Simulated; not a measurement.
Input for the program: R-CCSD(T)/aug-cc-pV(D+d)Z on C2H4 (SMILES C=C) with ghost functions, monomers drawn apart or pushed together. Files ending in .json are basis or fitting sets from the Basis Set Exchange.

Input:
```yaml
crystal:
  periodic: [false, false, false]
  atoms:
    - {symbol: C, position_ang: [0.34673150, 0.56084111, 3.55130867]}
    - {symbol: C, position_ang: [-0.51198472, -0.44539896, 3.66143201]}
    - {symbol: H, position_ang: [1.41048516, 0.39120937, 3.43669570]}
    - {symbol: H, position_ang: [0.01979951, 1.59332754, 3.57546456]}
    - {symbol: H, position_ang: [-1.57527281, -0.27562745, 3.78006907]}
    - {symbol: H, position_ang: [-0.18461841, -1.47781044, 3.64125710]}
basis:
  gaussian:
    orbitals: aug-cc-pV_D+d_Z.json
    ghost_atoms:
      - {symbol: Cl, position_ang: [-0.44736345, 0.01661880, 0.25716943]}
      - {symbol: H, position_ang: [-0.30982662, 0.03203966, 1.54328828]}
magnetization: {spin_polarized: false}
correlation: {method: ccsd_t, electrons: outside_noble_gas}
scf: {lower_state_search: off}
```

The head of its log:

```
WARN dft: RAYON_NUM_THREADS=1 ignored (pool sized by the plan → 1); use --threads N
Functional definition: HF
these checks for a lower state are left out or cut short: stability, starts, cluster_reference, orbital_swaps, neighbouring_geometries, increment
integrals: 0.21 GiB planned
1079 factors; integrals over basis functions are off by at most 1.1e-3 eV
mean field: 0.23 GiB planned
mean field evaluation 1: about -2121.8992 eV, gradient 2.6e1 eV
mean field evaluation 2: about -2121.8992 eV, gradient 2.6e1 eV
mean field evaluation 4: about -2123.6721 eV, gradient 1.9e0 eV
mean field evaluation 8: about -2123.6862 eV, gradient 9.1e-5 eV
mean field -2123.68619894 eV, -78.0440283247 hartree, gradient 1.3e-6 eV, S^2 0.000000; 0 other end points of the search recorded, 0 dependent functions left out
2 core orbitals not correlated
reference -2123.68619894 eV, -78.0440283247 hartree; 6, 6 occupied and 115, 115 virtual orbitals, 1079 factors
```

Problem. Predict the final total energy.

Solution. -78.3699 hartree (reference determinant -78.0440, T1 diagnostic 0.010).
